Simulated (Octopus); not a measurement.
# CH2NSi (SMILES N#C[SiH2]), step by step, part 2 of 4

Octopus 16.4. The steps go on from the part before.

### Step 3. Energy and gradient at UPBEsol (scalar, in the pseudopotentials, pseudodojo_pbesol potentials, box margin 4 angstrom, extra states 0, grid spacing 0.17 angstrom, mix field default) (run 5)

Input file geometry.xyz:

```xyz
5

N      1.031820    -1.204480     1.580540
C      0.555920    -0.610480     0.712140
Si    -0.101980     0.282520    -0.743660
H     -1.465380    -0.208280    -1.045460
H     -0.020380     1.740720    -0.503560
```

Launch:

```bash
$ OMP_NUM_THREADS=1 octopus > gs.log
```

What it wrote:

```text
Version                : 16.4
************************** Calculation Mode **************************
Input: [CalculationMode = gs]
Input: [SpinComponents = polarized]
******************************* Space ********************************
Octopus will run in 3 dimension(s).
Octopus will treat the system as periodic in 0 dimension(s).
Input: [AllElectronType = no]
Input: [PseudopotentialSet = pseudodojo_pbesol]
Reading Coordinates from geometry.xyz
****************************** Species *******************************
  Species 'N'
    type             : pseudopotential
    file format      : UPF2
    valence charge   : 5.0
    atomic number    :   7
    form on file     : kleinman-bylander
    lmax             : 1
    llocal           : -1
    projectors per l : 2
    total projectors : 4
    application form : kleinman-bylander
    orbitals         :  4
    bound orbitals   :  4
  Species 'C'
    type             : pseudopotential
    file format      : UPF2
    valence charge   : 4.0
    atomic number    :   6
    form on file     : kleinman-bylander
    lmax             : 1
    llocal           : -1
    projectors per l : 2
    total projectors : 4
    application form : kleinman-bylander
    orbitals         :  4
    bound orbitals   :  4
  Species 'Si'
    type             : pseudopotential
    file format      : UPF2
    valence charge   : 4.0
    atomic number    :  14
    form on file     : kleinman-bylander
    lmax             : 2
    llocal           : -1
    projectors per l : 2
    total projectors : 6
    application form : kleinman-bylander
    orbitals         :  4
    bound orbitals   :  4
  Species 'H'
    type             : pseudopotential
    file format      : UPF2
    valence charge   : 1.0
    atomic number    :   1
    form on file     : kleinman-bylander
    lmax             : 1
    llocal           : -1
    projectors per l : 2
    total projectors : 4
    application form : kleinman-bylander
    orbitals         :  1
    bound orbitals   :  1
***************************** Symmetries *****************************
Symmetry elements :
Symmetry group    : C1
Input: [CurvMethod = curv_affine]
Input: [DerivativesStencil = stencil_star]
Input: [SmearingFunction = semiconducting]
Input: [SymmetrizeDensity = no]
******************************* States *******************************
Total electronic charge  =       15.000
Number of states         =        8
States block-size        =        4
************************** Parallelization ***************************
Info: Octopus will run in *serial*
******************************** Grid ********************************
Simulation Box:
  Type = minimum
  Radius  [A] =   4.000
Main mesh:
  Spacing [A] = ( 0.170, 0.170, 0.170)    volume/point [A^3] =      0.00491
  # inner mesh =     111013
  # total mesh =     155464
  Grid Cutoff [eV] =  1301.142306    Grid Cutoff [Ry] =    95.632204
Input: [StatesPack = yes]
Input: [StatesOrthogonalization = cholesky_serial]
Info: the XCFunctional has been selected to match the pseudopotentials
      used in the calculation.
**************************** Theory Level ****************************
Input: [TheoryLevel = kohn_sham]
Exchange-correlation:
  Exchange
    Perdew, Burke & Ernzerhof SOL (GGA)
  Correlation
    Perdew, Burke & Ernzerhof SOL (GGA)
****************************** Hartree *******************************
Input: [DressedOrbitals = no]
The chosen Poisson solver is 'interpolating scaling functions'
Input: [FilterPotentials = filter_TS]
Info: Pseudopotential for N
  Radii for localized parts:
    local part     =  1.2 A
    non-local part =  1.1 A
    orbitals       =  4.2 A
Info: Pseudopotential for C
  Radii for localized parts:
    local part     =  1.1 A
    non-local part =  1.0 A
    orbitals       =  4.8 A
Info: Pseudopotential for Si
  Radii for localized parts:
    local part     =  1.2 A
    non-local part =  1.4 A
    orbitals       =  5.8 A
Info: Pseudopotential for H
  Radii for localized parts:
    local part     =  1.0 A
    non-local part =  0.8 A
    orbitals       =  4.6 A
Input: [RelativisticCorrection = non_relativistic]
Input: [DFTULevel = dft_u_none]
Input: [MagneticConstrain = 0]
****************** Approximate memory requirements *******************
Mesh
  global  :       1.2 MiB
  local   :       4.7 MiB
  total   :       5.9 MiB
States
  real    :      19.0 MiB (par_kpoints + par_states + par_domains)
  complex :      38.0 MiB (par_kpoints + par_states + par_domains)
Info: Generating external potential
      done.
Input: [InteractionTiming = timing_exact]
Info: Octopus initialization completed.
Info: Starting calculation mode.
Info: Allocating ground state wave-functions
      Block       1 contains       4 states:       1 -       4
      Block       2 contains       4 states:       5 -       8
Info: Ground-state allocation done.
**************************** Eigensolver *****************************
Input: [Eigensolver = cg]
Input: [Preconditioner = pre_filter]
Input: [PreconditionerFilterFactor = 0.5000]
Input: [SubspaceDiagonalization = standard]
Input: [MixField = potential] (what to mix during SCF cycles)
Input: [MixingScheme = broyden]
Info: Mixing uses    4 steps and restarts after   20 steps.
Input: [LCAOStart = lcao_states]
Input: [LCAOScaleFactor = 1.000]
Input: [LCAOMaximumOrbitalRadius = 10.58 A]
Info: Double-precision storage for    14 extra orbitals will be allocated.
Input: [GuessMagnetDensity = ferromagnetic]
Info: Unnormalized total charge =     15.040396
Info: Renormalized total charge =     15.000000
Total Magnetic Moment:
 mz =   9.012558
Local Magnetic Moments (sphere radius [A] =   0.577):
 Ion                    mz
   1         N       1.207974
   2         C       0.615634
   3        Si       0.088799
   4         H       0.392444
   5         H       0.393122
Info: Setting up Hamiltonian.
Info: Performing initial LCAO calculation with     14 orbitals.
Info: Getting Hamiltonian matrix elements.
Eigenvalues [eV]
 #st  Spin   Eigenvalue      Occupation
   1   up   -29.159520       1.000000
   1   dn   -24.623016       1.000000
   2   up   -18.003441       1.000000
   2   dn   -15.102515       1.000000
   3   up   -14.963505       1.000000
   3   dn   -10.790638       1.000000
   4   up   -13.873777       1.000000
   4   dn   -10.125813       1.000000
   5   up   -13.865789       1.000000
   5   dn   -10.106823       1.000000
   6   up   -13.262309       1.000000
   6   dn    -9.453731       1.000000
   7   up   -11.548657       1.000000
   7   dn    -7.329003       1.000000
   8   up    -7.129697       1.000000
   8   dn    -4.525187       0.000000
Info: Ground-state restart information will be written to 'restart/gs'.
Info: SCF using real wavefunctions.
Info: Starting SCF iteration.
*********************** SCF CYCLE ITER #    1 ************************
 etot  = -6.78808723E+02 abs_ev   =  1.06E+01 rel_ev   =  4.83E-02
 ediff =        2.49E+01 abs_dens =  8.26E+00 rel_dens =  5.50E-01
Converged eigenvectors: 0
#  State  Spin  Eigenvalue [eV]  Occupation    Error
      1    up      -30.574900    1.000000   ( 8.9E-02)
      1    dn      -25.754455    1.000000   ( 8.8E-02)
      2    up      -18.509923    1.000000   ( 7.2E-02)
      3    up      -15.541105    1.000000   ( 7.9E-02)
      2    dn      -15.507523    1.000000   ( 6.4E-02)
      4    up      -14.747565    1.000000   ( 9.2E-02)
      5    up      -14.734599    1.000000   ( 9.3E-02)
      6    up      -14.079089    1.000000   ( 7.1E-02)
      7    up      -12.463274    1.000000   ( 6.8E-02)
      3    dn      -11.203952    1.000000   ( 5.1E-02)
      4    dn      -10.690392    1.000000   ( 6.3E-02)
      5    dn      -10.646984    1.000000   ( 7.3E-02)
      6    dn      -10.100415    1.000000   ( 7.9E-02)
      7    dn       -7.980286    1.000000   ( 6.1E-02)
      8    up       -7.432742    1.000000   ( 4.7E-02)
      8    dn       -4.775863    0.000000   ( 6.0E-02)
                                                              ^
Total Magnetic Moment:
 mz =   1.000000
Local Magnetic Moments (sphere radius [A] =   0.577):
 Ion                    mz
   1         N       0.245741
   2         C       0.015868
   3        Si       0.005039
   4         H       0.088410
   5         H       0.089273
*********************** SCF CYCLE ITER #    2 ************************
 etot  = -6.20795364E+02 abs_ev   =  2.82E+01 rel_ev   =  1.47E-01
 ediff =        2.13E+00 abs_dens =  1.55E+00 rel_dens =  1.03E-01
Converged eigenvectors: 0
#  State  Spin  Eigenvalue [eV]  Occupation    Error
      1    dn      -25.176388    1.000000   ( 1.5E-02)
      1    up      -23.358315    1.000000   ( 2.4E-02)
      2    dn      -16.802613    1.000000   ( 2.6E-02)
      2    up      -15.782433    1.000000   ( 2.9E-02)
      3    dn      -13.045548    1.000000   ( 4.6E-02)
      3    up      -11.686976    1.000000   ( 1.2E-01)
      4    dn      -11.670595    1.000000   ( 4.9E-02)
      5    dn      -10.455468    1.000000   ( 1.3E-02)
      6    dn      -10.393386    1.000000   ( 6.7E-02)
      7    dn      -10.277453    1.000000   ( 3.0E-02)
      4    up      -10.118889    1.000000   ( 7.4E-02)
      5    up       -9.381845    1.000000   ( 3.8E-02)
      6    up       -8.691955    1.000000   ( 5.5E-02)
      7    up       -8.690613    1.000000   ( 4.2E-02)
      8    up       -6.231036    1.000000   ( 5.3E-02)
      8    dn       -5.854773    0.000000   ( 1.8E-02)
                                                                    ^
Total Magnetic Moment:
 mz =   1.000000
Local Magnetic Moments (sphere radius [A] =   0.577):
 Ion                    mz
   1         N       0.055097
   2         C      -0.018901
   3        Si       0.034113
   4         H       0.003930
   5         H       0.004591
[eigenvalue tables of the cycles between left out]
*********************** SCF CYCLE ITER #    3 ************************
 etot  = -6.03269376E+02 abs_ev   =  7.52E+00 rel_ev   =  4.08E-02
 ediff =        6.44E-01 abs_dens =  4.08E-01 rel_dens =  2.72E-02
*********************** SCF CYCLE ITER #    4 ************************
 etot  = -5.91230196E+02 abs_ev   =  6.27E+00 rel_ev   =  3.52E-02
 ediff =        4.42E-01 abs_dens =  3.14E-01 rel_dens =  2.09E-02
*********************** SCF CYCLE ITER #    5 ************************
 etot  = -5.86061219E+02 abs_ev   =  2.89E+00 rel_ev   =  1.65E-02
 ediff =        1.90E-01 abs_dens =  1.84E-01 rel_dens =  1.23E-02
*********************** SCF CYCLE ITER #    6 ************************
 etot  = -5.86230349E+02 abs_ev   =  8.39E-02 rel_ev   =  4.79E-04
 ediff =        6.22E-03 abs_dens =  4.83E-02 rel_dens =  3.22E-03
*********************** SCF CYCLE ITER #    7 ************************
 etot  = -5.87654686E+02 abs_ev   =  8.19E-01 rel_ev   =  4.66E-03
 ediff =        5.23E-02 abs_dens =  3.38E-02 rel_dens =  2.26E-03
*********************** SCF CYCLE ITER #    8 ************************
 etot  = -5.88138748E+02 abs_ev   =  3.39E-01 rel_ev   =  1.92E-03
 ediff =        1.78E-02 abs_dens =  1.83E-02 rel_dens =  1.22E-03
*********************** SCF CYCLE ITER #    9 ************************
 etot  = -5.88084339E+02 abs_ev   =  1.33E-02 rel_ev   =  7.58E-05
 ediff =        2.00E-03 abs_dens =  7.08E-03 rel_dens =  4.72E-04
*********************** SCF CYCLE ITER #   10 ************************
 etot  = -5.88094230E+02 abs_ev   =  1.86E-03 rel_ev   =  1.06E-05
 ediff =        3.63E-04 abs_dens =  2.12E-03 rel_dens =  1.41E-04
*********************** SCF CYCLE ITER #   11 ************************
 etot  = -5.88119391E+02 abs_ev   =  8.81E-03 rel_ev   =  5.00E-05
 ediff =        9.25E-04 abs_dens =  1.48E-03 rel_dens =  9.83E-05
*********************** SCF CYCLE ITER #   12 ************************
 etot  = -5.88137345E+02 abs_ev   =  8.64E-03 rel_ev   =  4.90E-05
 ediff =        6.60E-04 abs_dens =  7.76E-04 rel_dens =  5.17E-05
*********************** SCF CYCLE ITER #   13 ************************
 etot  = -5.88132178E+02 abs_ev   =  1.59E-03 rel_ev   =  9.05E-06
 ediff =        1.90E-04 abs_dens =  2.86E-04 rel_dens =  1.91E-05
*********************** SCF CYCLE ITER #   14 ************************
 etot  = -5.88129826E+02 abs_ev   =  1.98E-04 rel_ev   =  1.12E-06
 ediff =        8.64E-05 abs_dens =  2.14E-04 rel_dens =  1.43E-05
*********************** SCF CYCLE ITER #   15 ************************
 etot  = -5.88130877E+02 abs_ev   =  4.49E-04 rel_ev   =  2.55E-06
 ediff =        3.86E-05 abs_dens =  4.28E-05 rel_dens =  2.85E-06
*********************** SCF CYCLE ITER #   16 ************************
 etot  = -5.88131627E+02 abs_ev   =  6.39E-05 rel_ev   =  3.63E-07
 ediff =        2.76E-05 abs_dens =  3.27E-05 rel_dens =  2.18E-06
*********************** SCF CYCLE ITER #   17 ************************
 etot  = -5.88131342E+02 abs_ev   =  1.37E-04 rel_ev   =  7.80E-07
 ediff =        1.05E-05 abs_dens =  1.69E-05 rel_dens =  1.13E-06
*********************** SCF CYCLE ITER #   18 ************************
 etot  = -5.88131296E+02 abs_ev   =  7.37E-05 rel_ev   =  4.18E-07
 ediff =        1.71E-06 abs_dens =  6.98E-06 rel_dens =  4.65E-07
Converged eigenvectors: 0
#  State  Spin  Eigenvalue [eV]  Occupation    Error
      1    up      -22.799453    1.000000   ( 7.2E-07)
      1    dn      -22.697731    1.000000   ( 1.6E-06)
      2    up      -15.246964    1.000000   ( 1.8E-07)
      2    dn      -14.877281    1.000000   ( 1.7E-07)
      3    up      -11.270042    1.000000   ( 1.6E-07)
      3    dn      -11.058511    1.000000   ( 1.5E-07)
      4    up       -9.895364    1.000000   ( 3.6E-07)
      4    dn       -9.740967    1.000000   ( 4.6E-07)
      5    up       -9.170620    1.000000   ( 2.2E-07)
      5    dn       -8.939587    1.000000   ( 1.9E-07)
      6    up       -8.648206    1.000000   ( 6.3E-07)
      7    up       -8.646300    1.000000   ( 1.2E-06)
      6    dn       -8.575157    1.000000   ( 1.1E-06)
      7    dn       -8.545895    1.000000   ( 5.1E-07)
      8    up       -6.072782    1.000000   ( 1.7E-07)
      8    dn       -4.397452    0.000000   ( 1.4E-07)
                                                               ^
Total Magnetic Moment:
 mz =   1.000000
Local Magnetic Moments (sphere radius [A] =   0.577):
 Ion                    mz
   1         N       0.051132
   2         C      -0.008935
   3        Si       0.033440
   4         H       0.007484
   5         H       0.007928
*********************** SCF CYCLE ITER #   19 ************************
 etot  = -5.88131262E+02 abs_ev   =  2.43E-05 rel_ev   =  1.38E-07
 ediff =        1.24E-06 abs_dens =  1.99E-06 rel_dens =  1.32E-07
Converged eigenvectors: 5
#  State  Spin  Eigenvalue [eV]  Occupation    Error
      1    up      -22.799452    1.000000   ( 6.3E-08)
      1    dn      -22.697725    1.000000   ( 1.6E-07)
      2    up      -15.246964    1.000000   ( 8.8E-08)
      2    dn      -14.877278    1.000000   ( 7.2E-08)
      3    up      -11.270042    1.000000   ( 7.7E-08)
      3    dn      -11.058508    1.000000   ( 8.1E-08)
      4    up       -9.895365    1.000000   ( 9.0E-08)
      4    dn       -9.740964    1.000000   ( 9.5E-08)
      5    up       -9.170619    1.000000   ( 9.1E-08)
      5    dn       -8.939584    1.000000   ( 7.8E-08)
      6    up       -8.648207    1.000000   ( 3.5E-07)
      7    up       -8.646299    1.000000   ( 2.4E-07)
      6    dn       -8.575154    1.000000   ( 3.8E-08)
      7    dn       -8.545889    1.000000   ( 3.2E-07)
      8    up       -6.072783    1.000000   ( 8.7E-08)
      8    dn       -4.397449    0.000000   ( 8.0E-08)
                                                               ^
Total Magnetic Moment:
 mz =   1.000000
Local Magnetic Moments (sphere radius [A] =   0.577):
 Ion                    mz
   1         N       0.051132
   2         C      -0.008935
   3        Si       0.033440
   4         H       0.007484
   5         H       0.007928
Info: SCF converged in   19 iterations
** Warning:
**   Some of the states are not fully converged!
Info: Number of matrix-vector products:       4833
Octopus emitted 1 warning.
```

Wall time 34 s (1 thread of Arm Neoverse V1, shared host); peak memory 0.16 GiB.

(Continued in part 3 of 4.)
